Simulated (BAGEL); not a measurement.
# ROHF/6-31G(d) (density fitting with cc-pvqz-jkfit, spherical functions) run of OF (Oxygen monofluoride)

What is the vertical doublet–quartet gap of OF (Oxygen monofluoride) at ROHF/6-31G* (density fitting with cc-pvqz-jkfit, spherical functions)? 

The calculation is run with BAGEL 1.2.2.

8 further runs of the same task are left out: 8 set aside as unsound or not needed.

## Step 1: The structure to begin with

OF has 2 atoms, charge 0, and is taken as a doublet. As SMILES, `[O]F`. Geometry: relaxed at PBE0-D4/def2-TZVP.

Bond lengths: O1–F2 1.330 Å.

## Step 2: The energy at ROHF/6-31G(d) (density fitting with cc-pvqz-jkfit, spherical functions)

Input file calc.json:

```json
{ "bagel" : [

{
  "title" : "molecule",
  "basis" : "6-31gs.json",
  "df_basis" : "cc-pvqz-jkfit",
  "angstrom" : "true",
  "geometry" : [
    { "atom" : "O", "xyz" : [       0.000000,       0.000000,      -0.015950 ] },
    { "atom" : "F", "xyz" : [       0.000000,       0.000000,       1.314400 ] }
  ]
},

{
  "title" : "rohf",
  "nopen" : 1
},

{
  "title" : "print",
  "file" : "orbitals.molden",
  "orbitals" : "true"
}

]}
```

The basis set 6-31G* is read from a file made from the Basis Set Exchange's data (not shown).

Command:

```bash
$ BAGEL_NUM_THREADS=1 BAGEL calc.json > calc.out
```

Log:

```text
* using 1 threads per process

  ===============================================================
  ===============================================================

  *** Geometry ***

  { "atom" : "O", "xyz" : [      0.000000,      0.000000,     -0.030141 ] },
  { "atom" : "F", "xyz" : [      0.000000,      0.000000,      2.483856 ] },

  Number of auxiliary basis functions:      212

  Since a DF basis is specified, we compute 2- and 3-index integrals:
    o Being stored without compression. Storage requirement is 0.001 GB

  Number of basis functions:       28
  Number of electrons      :       17

    * METHOD: MOLECULE                             0.03

  *** Open-shell HF ***

  === Nuclear Repulsion ===
    28.6396505944

      * DIIS with orbital gradients will be used.

  === ROHF iteration (6-31gs.json) ===
      0       -174.08118202          0.03715195           0.01
      1       -174.10423389          0.01558690           0.01
      2       -174.10952863          0.01317582           0.01
      3       -174.11290257          0.00392417           0.01
      4       -174.11436101          0.00148591           0.01
      5       -174.11471650          0.00028236           0.01
      6       -174.11481965          0.00010848           0.01
      7       -174.11481201          0.00002617           0.01
      8       -174.11481116          0.00000841           0.01
      9       -174.11481182          0.00000316           0.01
     10       -174.11481149          0.00000045           0.01
     11       -174.11481156          0.00000007           0.01
     12       -174.11481155          0.00000001           0.01
    * SCF iteration converged.

    * S^2 (ROHF) is 0.7500

    * Permanent dipole moment:
           (   -0.000000,    -0.000000,     0.135870) a.u.

    * METHOD: ROHF                                 0.10

    * METHOD: PRINT                                0.00

  ===============================================================
```

Run time: 0.24 s. Hardware: 1 thread of Arm Neoverse V1, shared host.

## Step 3: The quartet, same level

Edit calc.json of step 2 so:

```diff
@@ -13,12 +13,5 @@
 
-{
-  "title" : "rohf",
-  "nopen" : 1
-},
+{ "title" : "rohf", "nopen" : 3 },
 
-{
-  "title" : "print",
-  "file" : "orbitals.molden",
-  "orbitals" : "true"
-}
+{ "title" : "print", "file" : "orbitals.molden", "orbitals" : "true" }
```

The basis set 6-31G* is read from a file made from the Basis Set Exchange's data (not shown).

Command:

```bash
$ BAGEL_NUM_THREADS=1 BAGEL calc.json > calc.out
```

Log:

```text
* using 1 threads per process

  ===============================================================
  ===============================================================

  *** Geometry ***

  { "atom" : "O", "xyz" : [      0.000000,      0.000000,     -0.030141 ] },
  { "atom" : "F", "xyz" : [      0.000000,      0.000000,      2.483856 ] },

  Number of auxiliary basis functions:      212

  Since a DF basis is specified, we compute 2- and 3-index integrals:
    o Being stored without compression. Storage requirement is 0.001 GB

  Number of basis functions:       28
  Number of electrons      :       17

    * METHOD: MOLECULE                             0.03

  *** Open-shell HF ***

  === Nuclear Repulsion ===
    28.6396505944

      * DIIS with orbital gradients will be used.

  === ROHF iteration (6-31gs.json) ===
      0       -173.91349654          0.04266378           0.00
      1       -173.94094405          0.03177591           0.01
      2       -173.95038567          0.02615786           0.01
      3       -173.96659713          0.00412799           0.01
      4       -173.96833750          0.00181358           0.00
      5       -173.96945192          0.00089321           0.00
      6       -173.96973581          0.00028196           0.00
      7       -173.96979857          0.00008589           0.00
      8       -173.96980219          0.00002317           0.00
      9       -173.96980334          0.00000615           0.00
     10       -173.96980130          0.00000113           0.00
     11       -173.96980049          0.00000047           0.00
     12       -173.96980058          0.00000023           0.01
     13       -173.96980056          0.00000005           0.01
     14       -173.96980059          0.00000002           0.01
     15       -173.96980059          0.00000000           0.01
    * SCF iteration converged.

    * S^2 (ROHF) is 3.7500

    * Permanent dipole moment:
           (   -0.000000,    -0.000000,     0.556082) a.u.

    * METHOD: ROHF                                 0.11

    * METHOD: PRINT                                0.00

  ===============================================================
```

It took 0.26 s on 1 thread of Arm Neoverse V1, shared host.

## Step 4: Results

At ROHF/6-31G* (density fitting with cc-pvqz-jkfit, spherical functions):

| quantity | value |
| --- | --- |
| doublet: total energy | -174.11481 Eh |
| doublet: dipole moment | 0.35 D |
| doublet: ⟨S²⟩ | 0.750 |
| quartet: total energy | -173.96980 Eh |
| quartet: dipole moment | 1.41 D |
| quartet: ⟨S²⟩ | 3.750 |
| vertical energy of the quartet above the doublet | 3.946 eV |

At this shape the quartet lies 3.95 eV (91 kcal/mol) above the doublet.
